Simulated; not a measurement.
Input for the program: R-CCSD(T)/aug-cc-pVDZ on CH4O (SMILES CO) with ghost functions, monomers drawn apart or pushed together.

Input:
```yaml
crystal:
  periodic: [false, false, false]
  atoms:
    - {symbol: C, position_ang: [-0.08454947, 0.09586913, 4.45030639]}
    - {symbol: O, position_ang: [0.13610177, -0.82200947, 3.38569157]}
    - {symbol: H, position_ang: [-1.02767797, -0.10038593, 4.97047890]}
    - {symbol: H, position_ang: [-0.13554436, 1.08544526, 4.00020655]}
    - {symbol: H, position_ang: [0.73447739, 0.08272832, 5.17663529]}
    - {symbol: H, position_ang: [0.17543070, -1.71655900, 3.73704414]}
basis:
  gaussian:
    orbitals: aug-cc-pVDZ
    ghost_atoms:
      - {symbol: O, position_ang: [0.09206067, -1.04048031, -0.02434827]}
      - {symbol: C, position_ang: [-0.03155531, 0.03655820, 0.38639047]}
      - {symbol: O, position_ang: [-0.15904639, 1.13147955, 0.74846678]}
magnetization: {spin_polarized: false}
correlation: {method: ccsd_t, electrons: outside_noble_gas}
scf: {lower_state_search: off}
```

The head of its log:

```
WARN dft: RAYON_NUM_THREADS=1 ignored (pool sized by the plan → 1); use --threads N
Functional definition: HF
these checks for a lower state are left out or cut short: stability, starts, cluster_reference, orbital_swaps, neighbouring_geometries, increment
integrals: 0.36 GiB planned
1178 factors; integrals over basis functions are off by at most 1.0e-3 eV
mean field: 0.31 GiB planned
mean field evaluation 1: about -3129.0715 eV, gradient 3.0e1 eV
mean field evaluation 2: about -3129.0716 eV, gradient 3.0e1 eV
mean field evaluation 4: about -3130.9656 eV, gradient 2.7e0 eV
mean field evaluation 8: about -3130.9868 eV, gradient 1.0e-4 eV
mean field -3130.98682702 eV, -115.0616436339 hartree, gradient 1.0e-6 eV, S^2 0.000000; 0 other end points of the search recorded, 0 dependent functions left out
2 core orbitals not correlated
reference -3130.98682702 eV, -115.0616436339 hartree; 7, 7 occupied and 142, 142 virtual orbitals, 1178 factors
```

Q: Predict the final total energy.

A: -115.4558 hartree (reference determinant -115.0616, T1 diagnostic 0.011).
